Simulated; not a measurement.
Cost and result for the atomization energy of C₄H₁₀S, SMILES `CCC(C)S` (15 atoms, 14 bonds).

```xyz
15

C    -1.806    0.639    0.621
C    -0.640    0.448   -0.330
C     0.610   -0.142    0.310
C     1.801   -0.115   -0.631
S     0.337   -1.813    0.987
H    -2.667    1.066    0.104
H    -2.109   -0.312    1.063
H    -1.538    1.316    1.437
H    -0.361    1.414   -0.769
H    -0.937   -0.192   -1.170
H     0.851    0.437    1.209
H     1.595   -0.707   -1.527
H     2.692   -0.524   -0.154
H     2.013    0.910   -0.950
H     0.160   -2.422   -0.199
```

Total charge 0; spin multiplicity 1. The structure was optimised at the PBE0-D4/def2-TZVP level. It is one conformer, not always the lowest. Program: an electronic-structure code. All runs use 2 threads of an AMD EPYC 7R13 on a shared host and a share of an NVIDIA H100 80 GB. Times are those of one run each, without the atoms' runs, and a repeat can differ threefold. Electronic energies, without spin–orbit coupling; frozen cores. CCSD(T)/CBS adds CCSD(T) − MP2 in def2-TZVPP to the MP2 limit, and its time is that of the two runs behind it. T1 = 0.009. B3LYP takes the VWN-RPA correlation (the form of Gaussian; ORCA's B3LYP/G).

CCSD(T)/CBS is a level of theory with its own doubt, some kJ/mol a heavy atom from the limit and from the frozen cores, so smaller differences don't rank the functionals.

```json
{"level": "PBE-D4/def2-TZVPP (with forces)", "functions": "306", "wall time": "11 s", "atomization (kJ/mol)": "5787.1", "difference from CCSD(T)/CBS": "93.1", "per bond": "6.6"}
{"level": "PBE0-D4/def2-TZVPP", "functions": "306", "wall time": "15 s", "atomization (kJ/mol)": "5727.5", "difference from CCSD(T)/CBS": "33.5", "per bond": "2.4"}
{"level": "r2SCAN-D4/def2-TZVPP (with forces)", "functions": "306", "wall time": "16 s", "atomization (kJ/mol)": "5704.0", "difference from CCSD(T)/CBS": "10.0", "per bond": "0.7"}
{"level": "B2PLYP/def2-TZVPP", "functions": "306", "wall time": "17 s", "atomization (kJ/mol)": "5630.5", "difference from CCSD(T)/CBS": "-63.5", "per bond": "-4.5"}
{"level": "MP2/def2-QZVPP", "functions": "598", "wall time": "17 s", "atomization (kJ/mol)": "5686.4", "difference from CCSD(T)/CBS": "-7.6", "per bond": "-0.5"}
{"level": "CCSD(T)/def2-TZVPP", "functions": "306", "wall time": "18 s", "atomization (kJ/mol)": "5569.9", "difference from CCSD(T)/CBS": "-124.1", "per bond": "-8.9"}
{"level": "ωB97M-V/def2-TZVPP (with forces)", "functions": "306", "wall time": "24 s", "atomization (kJ/mol)": "5712.9", "difference from CCSD(T)/CBS": "18.9", "per bond": "1.4"}
{"level": "B3LYP-D4/def2-TZVPP (with forces)", "functions": "306", "wall time": "24 s", "atomization (kJ/mol)": "5692.2", "difference from CCSD(T)/CBS": "-1.8", "per bond": "-0.1"}
{"level": "CCSD(T)/CBS(def2)", "functions": "–", "wall time": "35 s", "atomization (kJ/mol)": "5694.0", "difference from CCSD(T)/CBS": "0.0", "per bond": "0.0"}
{"level": "ωB97X-V/def2-TZVPP", "functions": "306", "wall time": "39 s", "atomization (kJ/mol)": "5704.3", "difference from CCSD(T)/CBS": "10.3", "per bond": "0.7"}
```

The D4 term adds +49.5 kJ/mol with B3LYP and +26.1 kJ/mol with PBE0; it sums over pairs of atoms, weighted by their polarisabilities, and B3LYP, whose exchange is more repulsive, gets the larger term. In def2-TZVPP, CCSD(T) changes the Hartree–Fock value by +1294.5 kJ/mol (the triples alone add +69.0 kJ/mol) and MP2 changes it by +1338.5 kJ/mol; breaking electron pairs costs correlation energy, which Hartree–Fock lacks. From PBE to PBE0 (25 % exact exchange), in def2-TZVPP and without D4, the atomization energy moves by −54.7 kJ/mol: exact exchange takes away binding that semilocal exchange gives to molecules.
